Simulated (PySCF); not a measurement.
# AlO (oxoaluminum) at 6 levels

Wanted: a comparison of 6 runs (UCAM-B3LYP/cc-pVDZ, UCAM-B3LYP/cc-pCVDZ, UCAM-B3LYP/cc-pwCVDZ, UCAM-B3LYP/cc-pVTZ, UCAM-B3LYP/cc-pCVTZ, UCAM-B3LYP/cc-pwCVTZ) of AlO (oxoaluminum). Input form: a Python script.

The results are computed with PySCF 2.14.0.

### Step 1. The structure to begin with

The species is AlO (2 atoms), meant as a doublet with charge 0. SMILES: `[O]=[Al]`. Geometry: relaxed at PBE0-D4/def2-TZVP.

Bond lengths: O1–Al2 1.620 Å.

### Step 2. Energy and one-electron properties at UCAM-B3LYP/cc-pVDZ (run 1)

Contents of calc.py:

```python
from pyscf import gto, dft

molecule = gto.Mole()
molecule.atom = 'O 0.000000 -0.000000 -0.024920; Al -0.000000 0.000000 1.594970'
molecule.max_memory = 1860
molecule.spin = 1
molecule.verbose = 3
molecule.charge = 0
molecule.basis = 'cc-pvdz'
molecule.build()

myscf = dft.UKS(molecule, xc='cam-b3lyp')
myscf.grids.level = 4
myscf.conv_tol = 1e-10
myscf.kernel()
if not myscf.converged:
    myscf = myscf.newton().run(myscf.mo_coeff, myscf.mo_occ)

e_final = myscf.e_tot
print('E = %.10f Eh' % e_final)
dip = myscf.dip_moment()
pop, q = myscf.mulliken_pop()
quad = myscf.quad_moment()
```

On the command line:

```
$ OMP_NUM_THREADS=1 python calc.py
```

Output:

```text
WARN: HOMO -0.256544813081452 >= LUMO -0.256544813081451

converged SCF energy = -317.581182019873  <S^2> = 0.76205422  2S+1 = 2.0120181
E = -317.5811820199 Eh
Dipole moment(X, Y, Z, Debye):  0.00000,  0.00000,  3.84457
 ** Mulliken pop       alpha | beta **
pop of  0 O 1s        1.00379 | 1.00358
pop of  0 O 2s        0.43634 | 0.42814
pop of  0 O 3s        0.48680 | 0.49264
pop of  0 O 2px       0.49049 | 0.47298
pop of  0 O 2py       0.49049 | 0.47298
pop of  0 O 2pz       0.55068 | 0.24489
pop of  0 O 3px       0.34129 | 0.33942
pop of  0 O 3py       0.34129 | 0.33942
pop of  0 O 3pz       0.32146 | 0.19346
pop of  0 O 3dxy      0.00000 | 0.00000
pop of  0 O 3dyz      0.00082 | 0.00089
pop of  0 O 3dz^2     0.00139 | 0.00101
pop of  0 O 3dxz      0.00082 | 0.00089
pop of  0 O 3dx2-y2    0.00000 | 0.00000
pop of  1 Al 1s        0.99999 | 0.99999
pop of  1 Al 2s        1.01105 | 1.01107
pop of  1 Al 3s        0.48712 | 0.40625
pop of  1 Al 4s        0.36753 | 0.12975
pop of  1 Al 2px       1.00157 | 1.00154
pop of  1 Al 2py       1.00157 | 1.00154
pop of  1 Al 2pz       1.00259 | 1.00247
pop of  1 Al 3px       0.07878 | 0.08519
pop of  1 Al 3py       0.07878 | 0.08519
pop of  1 Al 3pz       0.24559 | 0.03629
pop of  1 Al 4px       0.05196 | 0.05888
pop of  1 Al 4py       0.05196 | 0.05888
pop of  1 Al 4pz       0.06970 | 0.03098
pop of  1 Al 3dxy      0.00000 | 0.00000
pop of  1 Al 3dyz      0.03509 | 0.04109
pop of  1 Al 3dz^2     0.01597 | 0.01948
pop of  1 Al 3dxz      0.03509 | 0.04109
pop of  1 Al 3dx2-y2    0.00000 | 0.00000
In total            11.00000 | 10.00000
 ** Mulliken atomic charges   ( Nelec_alpha | Nelec_beta ) **
charge of  0O =     -0.45599  (     4.46568      3.99031 )
charge of  1Al =      0.45599  (     6.53432      6.00969 )
Traceless quadrupole moment (Debye*A):
```

Wall time 4.2 s (1 thread of Arm Neoverse V1, shared host); peak memory 0.19 GiB.

Atomic charges (e):

```csv
atom,Mulliken
O1,-0.456
Al2,+0.456
```

### Step 3. Energy and one-electron properties at UCAM-B3LYP/cc-pCVDZ (run 2)

Contents of input.py:

```python
from pyscf import gto, dft

mol = gto.Mole()
mol.atom = [
    ('O', (0.000000, -0.000000, -0.024920)),
    ('Al', (-0.000000, 0.000000, 1.594970)),
]
mol.basis = 'cc-pcvdz'
mol.max_memory = 1860
mol.spin = 1
mol.verbose = 3
mol.build()

mf = dft.UKS(mol)
mf.xc = 'cam-b3lyp'
mf.grids.level = 4
mf.conv_tol = 1e-10
mf.kernel()
if not mf.converged:
    mf = mf.newton().run(mf.mo_coeff, mf.mo_occ)

e_tot = mf.e_tot
print('E = %.10f Eh' % e_tot)
dip = mf.dip_moment()
pop, q = mf.mulliken_pop()
quad = mf.quad_moment()
```

On the command line:

```
$ OMP_NUM_THREADS=1 python input.py
```

Output:

```text
WARN: HOMO -0.256483256806362 >= LUMO -0.256483256806348

converged SCF energy = -317.585321369156  <S^2> = 0.76187313  2S+1 = 2.0118381
E = -317.5853213692 Eh
Dipole moment(X, Y, Z, Debye):  0.00000,  0.00000,  3.88150
 ** Mulliken pop       alpha | beta **
pop of  0 O 1s        1.00263 | 1.00296
pop of  0 O 2s        0.43647 | 0.42828
pop of  0 O 3s        0.48688 | 0.49349
pop of  0 O 4s        0.00138 | 0.00083
pop of  0 O 2px       0.48859 | 0.47142
pop of  0 O 2py       0.48859 | 0.47142
pop of  0 O 2pz       0.54874 | 0.24659
pop of  0 O 3px       0.34256 | 0.34080
pop of  0 O 3py       0.34256 | 0.34080
pop of  0 O 3pz       0.32721 | 0.19837
pop of  0 O 4px       0.00040 | 0.00040
pop of  0 O 4py       0.00040 | 0.00040
pop of  0 O 4pz       0.00043 | 0.00022
pop of  0 O 3dxy      0.00000 | 0.00000
pop of  0 O 3dyz      0.00082 | 0.00089
pop of  0 O 3dz^2     0.00142 | 0.00103
[... 22 lines of this table left out ...]
pop of  1 Al 3dxz      0.03531 | 0.04130
pop of  1 Al 3dx2-y2    0.00000 | 0.00000
pop of  1 Al 4dxy      0.00000 | 0.00000
pop of  1 Al 4dyz      0.00003 | 0.00003
pop of  1 Al 4dz^2     0.00006 | 0.00003
pop of  1 Al 4dxz      0.00003 | 0.00003
pop of  1 Al 4dx2-y2    0.00000 | 0.00000
In total            11.00000 | 10.00000
 ** Mulliken atomic charges   ( Nelec_alpha | Nelec_beta ) **
charge of  0O =     -0.46871  (     4.46991      3.99879 )
charge of  1Al =      0.46871  (     6.53009      6.00121 )
Traceless quadrupole moment (Debye*A):
```

Wall time 5.4 s (1 thread of Arm Neoverse V1, shared host); peak memory 0.23 GiB.

Atomic charges (e):

```csv
atom,Mulliken
O1,-0.469
Al2,+0.469
```

### Step 4. The charge distribution at UCAM-B3LYP/cc-pwCVDZ (run 3)

Contents of input.py:

```python
from pyscf import gto, dft

molecule = gto.M(
    atom='''
O        0.000000       0.000000      -0.024920
Al       0.000000       0.000000       1.594970
''',
    verbose=3,
    charge=0,
    basis='cc-pwcvdz',
    max_memory=1860,
    spin=1,
)

mf = dft.UKS(molecule)
mf.xc = 'cam-b3lyp'
mf.grids.level = 4
mf.conv_tol = 1e-10
mf.kernel()
if not mf.converged:
    mf = mf.newton().run(mf.mo_coeff, mf.mo_occ)

e_tot = mf.e_tot
print('E(%s) = %.9f' % ('CAM-B3LYP', e_tot))
dip = mf.dip_moment()
pop, q = mf.mulliken_pop()
quad = mf.quad_moment()
```

On the command line:

```
$ OMP_NUM_THREADS=1 python input.py
```

Output:

```text
converged SCF energy = -317.590505164447  <S^2> = 0.76164102  2S+1 = 2.0116073
E(CAM-B3LYP) = -317.590505164
Dipole moment(X, Y, Z, Debye):  0.00000,  0.00000,  3.92797
 ** Mulliken pop       alpha | beta **
pop of  0 O 1s        0.99989 | 1.00034
pop of  0 O 2s        0.94290 | 0.92435
pop of  0 O 3s       -0.01343 | 0.00419
pop of  0 O 4s        0.00375 | 0.00315
pop of  0 O 2px       0.00124 | 0.00126
pop of  0 O 2py       0.00124 | 0.00126
pop of  0 O 2pz       0.00122 | 0.00068
pop of  0 O 3px       0.81713 | 0.79406
pop of  0 O 3py       0.81713 | 0.79406
pop of  0 O 3pz       0.88519 | 0.44816
pop of  0 O 4px       0.01299 | 0.01764
pop of  0 O 4py       0.01299 | 0.01764
pop of  0 O 4pz      -0.00045 | 0.00801
pop of  0 O 3dxy      0.00000 | 0.00000
pop of  0 O 3dyz      0.00084 | 0.00090
pop of  0 O 3dz^2     0.00157 | 0.00111
[... 22 lines of this table left out ...]
pop of  1 Al 3dxz      0.00062 | 0.00068
pop of  1 Al 3dx2-y2    0.00000 | 0.00000
pop of  1 Al 4dxy      0.00000 | 0.00000
pop of  1 Al 4dyz      0.03556 | 0.04154
pop of  1 Al 4dz^2     0.01321 | 0.01754
pop of  1 Al 4dxz      0.03556 | 0.04154
pop of  1 Al 4dx2-y2    0.00000 | 0.00000
In total            11.00000 | 10.00000
 ** Mulliken atomic charges   ( Nelec_alpha | Nelec_beta ) **
charge of  0O =     -0.50275  (     4.48503      4.01773 )
charge of  1Al =      0.50275  (     6.51497      5.98227 )
Traceless quadrupole moment (Debye*A):
```

Wall time 5.7 s (1 thread of Arm Neoverse V1, shared host); peak memory 0.23 GiB.

Atomic charges (e):

```csv
atom,Mulliken
O1,-0.503
Al2,+0.503
```

Runs 4 to 5 aren't shown in full; the table further down has their settings and results.

### Step 5. The charge distribution at UCAM-B3LYP/cc-pwCVTZ (run 6)

Contents of job.py:

```python
# oxoaluminum
from pyscf import gto, dft

mol = gto.Mole()
mol.atom = 'O 0.000000 -0.000000 -0.024920; Al -0.000000 0.000000 1.594970'
mol.verbose = 3
mol.basis = 'cc-pwcvtz'
mol.spin = 1
mol.max_memory = 1860
mol.build()

mf = dft.UKS(mol)
mf.xc = 'cam-b3lyp'
mf.conv_tol = 1e-10
mf.grids.level = 4
mf.kernel()
if not mf.converged:
    mf = mf.newton().run(mf.mo_coeff, mf.mo_occ)

energy = mf.e_tot
print('E(%s) = %.9f' % ('CAM-B3LYP', energy))
dip = mf.dip_moment()
pop, q = mf.mulliken_pop()
quad = mf.quad_moment()
```

On the command line:

```
$ OMP_NUM_THREADS=1 python job.py
```

Output:

```text
WARN: HOMO -0.258813491458625 >= LUMO -0.258813491458653

converged SCF energy = -317.634607891724  <S^2> = 0.7623829  2S+1 = 2.0123448
E(CAM-B3LYP) = -317.634607892
Dipole moment(X, Y, Z, Debye):  0.00000,  0.00000,  4.22547
 ** Mulliken pop       alpha | beta **
pop of  0 O 1s       -0.00923 | -0.00896
pop of  0 O 2s        1.00062 | 1.00111
pop of  0 O 3s        0.00847 | 0.00819
pop of  0 O 4s        0.93100 | 0.91679
pop of  0 O 5s       -0.02136 | -0.01015
pop of  0 O 6s        0.00333 | 0.00292
pop of  0 O 2px       0.00005 | 0.00005
pop of  0 O 2py       0.00005 | 0.00005
pop of  0 O 2pz       0.00006 | 0.00003
pop of  0 O 3px       0.00096 | 0.00100
pop of  0 O 3py       0.00096 | 0.00100
pop of  0 O 3pz       0.00119 | 0.00067
pop of  0 O 4px      -0.01894 | -0.01855
pop of  0 O 4py      -0.01894 | -0.01855
pop of  0 O 4pz      -0.01173 | -0.00675
pop of  0 O 5px       0.83741 | 0.81602
[... 79 lines of this table left out ...]
pop of  1 Al 5f-3      0.00000 | 0.00000
pop of  1 Al 5f-2     -0.00000 | 0.00000
pop of  1 Al 5f-1      0.00776 | 0.00789
pop of  1 Al 5f+0      0.00377 | 0.00439
pop of  1 Al 5f+1      0.00776 | 0.00789
pop of  1 Al 5f+2      0.00000 | 0.00000
pop of  1 Al 5f+3      0.00000 | 0.00000
In total            11.00000 | 10.00000
 ** Mulliken atomic charges   ( Nelec_alpha | Nelec_beta ) **
charge of  0O =     -0.48424  (     4.46327      4.02097 )
charge of  1Al =      0.48424  (     6.53673      5.97903 )
Traceless quadrupole moment (Debye*A):
```

Wall time 21 s (1 thread of Arm Neoverse V1, shared host); peak memory 0.46 GiB.

Atomic charges (e):

```csv
atom,Mulliken
O1,-0.484
Al2,+0.484
```

### Step 6. All runs side by side

```csv
run,level,energy (Eh),dipole moment (D),HOMO energy (eV),LUMO energy (eV),wall time
1,UCAM-B3LYP/cc-pVDZ,-317.581182,3.84,-8.97,-3.26,4.2 s
2,UCAM-B3LYP/cc-pCVDZ,-317.585321,3.88,-8.96,-3.26,5.4 s
3,UCAM-B3LYP/cc-pwCVDZ,-317.590505,3.93,-8.97,-3.30,5.7 s
4,UCAM-B3LYP/cc-pVTZ,-317.625334,4.18,-9.03,-3.37,8.4 s
5,UCAM-B3LYP/cc-pCVTZ,-317.632742,4.21,-9.02,-3.38,20 s
6,UCAM-B3LYP/cc-pwCVTZ,-317.634608,4.23,-9.03,-3.38,21 s
```

### Step 7. What came out

| quantity | value |
| --- | --- |
| run 6: total energy | -317.63461 Eh |
| run 6: dipole moment | 4.23 D |
| run 6: HOMO energy (highest over α and β) | -9.03 eV |
| run 6: LUMO energy (lowest over α and β) | -3.38 eV |
| run 6: ⟨S²⟩ | 0.762 |

What this shows: The dipole moment (its size) runs from 3.84 D (UCAM-B3LYP/cc-pVDZ) to 4.23 D (UCAM-B3LYP/cc-pwCVTZ). All runs together took 64 s, the longest 21 s.
